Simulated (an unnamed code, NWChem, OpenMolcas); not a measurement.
# Errors in the atomisation enthalpy at 298 K

8 molecules of light elements (H to F); the atomisation enthalpy at 298 K in kJ/mol, computed less measured. Shapes, held fixed at every level: PBE0-D4/def2-TZVP. Flexible molecules stand in one conformer, not always the lowest. Thermal terms are harmonic and unscaled (B3LYP/6-31G*, PBE/def2-SVP, PBE0-D4/def2-TZVP); the spin-orbit lowering of the free atoms is taken from their spectra. Programs: unnamed code, NWChem 7.3.0, OpenMolcas 26.06. A level may come from different programs for different species; with the same settings they agree closely. Measured values: Active Thermochemical Tables, CRC Handbook of Chemistry and Physics.

Levels: A = HF/6-31G* (spherical functions); B = HSE06/6-31G* (spherical functions); C = wB97X/6-31G* (spherical functions).

```csv
molecule,from tabulated heats,A,B,C
CH3 (methyl radical),1224,-282,-1,-8
C4H6 (SMILES C=CC=C),4065,-1067,+27,-15
C3H7F (1-fluoropropane),4042,-1050,+28,+17
C3H7N (cyclopropylamine),4072,-1215,+18,-2
C3H8O (SMILES CCOC),4360,-1195,+16,+9
C4H8 (isobutene),4629,-1177,+23,-3
C4H8 (SMILES C1CCC1),4584,-1170,+52,+25
C4H11N (tert-butylamine),5859,-1623,+3,-8
```

Question: Which level does best on this set, which worst, and which err to one side?

Answer: 
```csv
level,kind,mean error,mean absolute error,worst case
HF/6-31G* (spherical functions),Hartree–Fock,-1097.4,1097.4,C4H11N
HSE06/6-31G* (spherical functions),range-separated hybrid,+20.8,21.0,C4H8 (cyclobutane)
wB97X/6-31G* (spherical functions),range-separated hybrid,+1.9,10.9,C4H8 (cyclobutane)
```

On this set wB97X/6-31G* (spherical functions) has the smallest mean absolute error and HF/6-31G* (spherical functions) the largest. HF/6-31G* (spherical functions) is too low in 8 of 8; HSE06/6-31G* (spherical functions) is too high in 7 of 8. The heats of C3H7F (1-fluoropropane) come from older tables and can be uncertain by 10 kJ/mol or more. Heats of the atoms come from ATcT where it has them. A functional in a double-zeta set wins here by errors that cancel. Hartree–Fock lacks correlation and underbinds. Open shells run unrestricted. The set is small.

Time and hardware: PBE0-D4/def2-TZVP vibrational analysis in the unnamed code (5 runs, 4 to 16 atoms), 3.1 s to 5.2 min each on 2 to 4 threads. Some hosts were shared with other jobs. The unnamed code was a development build.
